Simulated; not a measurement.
# HNO (nitroxyl): HSE06/def2-TZVPPD

What is the vertical electron affinity of HNO (nitroxyl) at HSE06/def2-TZVPPD? 

The calculation is run with an electronic-structure code.

### 1 The structure to begin with

The species is HNO (3 atoms), typed as a singlet with charge 0. SMILES: `N=O`. The shape is that of a PBE0-D4/def2-TZVP optimisation.

Bond lengths: N1–O2 1.190 Å, N1–H3 1.063 Å. Angles: O2–N1–H3 108.9°.

### 2 The energy at HSE06/def2-TZVPPD

The input, job.yaml:

```yaml
crystal:
  periodic: [false, false, false]
  atoms:
    - {symbol: "N", position_ang: [-0.283700, 0.312790, -0.117160]}
    - {symbol: O, position_ang: [0.755300, 0.397200, 0.456500]}
    - {symbol: H, position_ang: [-0.471600, -0.709980, -0.339350]}
basis:
  gaussian: {orbitals: def2-TZVPPD.json}
hamiltonian: {xc: hse06}
accuracy: high
output: {orbitals: {seedname: orbitals}}
```

The basis set def2-TZVPPD is read from a file made from the Basis Set Exchange's data (not shown).

The run is started by

```sh
dft run job.yaml --threads 1 --pin off --max-ram 3480MiB --events-out events.jsonl --progress --plain --runs-dir runs
```

The log of the run:

```text
Warning: RAYON_NUM_THREADS=1 ignored (pool sized by the plan → 1); use --threads N
Functional definition: HSE06
  name "HSE06"
  parameter a = 0.25
  parameter omega = 0.11/bohr
  exchange = pbe_x - a*pbe_x_sr(omega) + a*exact_x_sr(omega)
  correlation = pbe_c
1451 factors; integrals over basis functions are off by at most 3.5e-9 eV
83 factors; integrals over basis functions are off by at most 2.5e-9 eV
mean field evaluation 1: about -3546.6184 eV, gradient 2.7e1 eV
mean field evaluation 2: about -3545.6512 eV, gradient 3.5e1 eV
mean field evaluation 4: about -3547.8631 eV, gradient 2.1e0 eV
mean field evaluation 8: about -3547.8698 eV, gradient 2.9e-2 eV
mean field evaluation 16: about -3547.8698 eV, gradient 3.3e-7 eV
mean field -3547.86979721 eV, -130.3818102149 hartree, gradient 1.7e-8 eV, S^2 0.000000; 0 other end points of the search recorded, 0 dependent functions left out
reference -3547.86980094 eV, -130.3818103520 hartree; 8, 8 occupied and 86, 86 virtual orbitals, 1451 factors
Total energy: -3547.86980094 eV, -130.3818103520 hartree
```

Run time: 2.9 s. Hardware: 1 thread of Arm Neoverse V2, shared host; peak memory 0.18 GiB.

### 3 The doublet anion

The input, run.yaml:

```yaml
crystal:
  periodic: [false, false, false]
  atoms:
    - {symbol: N, position_ang: [-0.283700, 0.312790, -0.117160]}
    - {symbol: O, position_ang: [0.755300, 0.397200, 0.456500]}
    - {symbol: H, position_ang: [-0.471600, -0.709980, -0.339350]}
basis:
  gaussian:
    orbitals: def2-TZVPPD.json
total_charge: -1
magnetization:
  spin_polarized: true
  initial_magnetization: 1
hamiltonian:
  xc: {name: HSE06}
accuracy: high
output: {orbitals: {seedname: orbitals}}
```

The basis set def2-TZVPPD is read from a file made from the Basis Set Exchange's data (not shown).

The run is started by

```sh
dft run run.yaml --threads 1 --pin off --max-ram 3480MiB --events-out events.jsonl --progress --plain --runs-dir runs
```

The log of the run:

```text
Warning: RAYON_NUM_THREADS=1 ignored (pool sized by the plan → 1); use --threads N
Functional definition: HSE06
  name "HSE06"
  parameter a = 0.25
  parameter omega = 0.11/bohr
  exchange = pbe_x - a*pbe_x_sr(omega) + a*exact_x_sr(omega)
  correlation = pbe_c
1451 factors; integrals over basis functions are off by at most 3.5e-9 eV
83 factors; integrals over basis functions are off by at most 2.5e-9 eV
mean field evaluation 1: about -3546.1582 eV, gradient 2.0e1 eV
mean field evaluation 2: about -3543.7843 eV, gradient 3.5e1 eV
mean field evaluation 4: about -3547.7933 eV, gradient 2.5e0 eV
mean field evaluation 8: about -3547.8348 eV, gradient 6.4e-2 eV
mean field evaluation 16: about -3547.8349 eV, gradient 9.8e-5 eV
mean field -3547.83487825 eV, -130.3805269668 hartree, gradient 5.8e-8 eV, S^2 0.755567; 0 other end points of the search recorded, 0 dependent functions left out
reference -3547.83488104 eV, -130.3805270693 hartree; 9, 8 occupied and 85, 86 virtual orbitals, 1451 factors
Total energy: -3547.83488104 eV, -130.3805270693 hartree
```

Wall time 5.4 s (1 thread of Arm Neoverse V2, shared host); peak memory 0.24 GiB.

### 4 Summary of results

Level: HSE06/def2-TZVPPD.

```
                                         quantity          value
                        singlet HNO: total energy  -130.38181 Eh
                         singlet HNO: HOMO energy       -6.70 eV
                         singlet HNO: LUMO energy       -3.22 eV
                       singlet HNO: HOMO–LUMO gap        3.48 eV
                      doublet anion: total energy  -130.38053 Eh
doublet anion: HOMO energy (highest over α and β)        3.13 eV
 doublet anion: LUMO energy (lowest over α and β)        5.42 eV
                              doublet anion: ⟨S²⟩          0.756
vertical electron affinity (to the doublet anion)      -0.035 eV
```

The anion lies 0.03 eV (0.8 kcal/mol) above the neutral: the electron isn't bound at this level, and such a value depends on the basis. The HOMO of this anion lies above zero, so its frontier levels hang on the basis. The HOMO (doublet anion) lies at positive energy, 3.13 eV: either the electron is unbound or self-interaction and a compact basis push the level up; values depend on the basis.
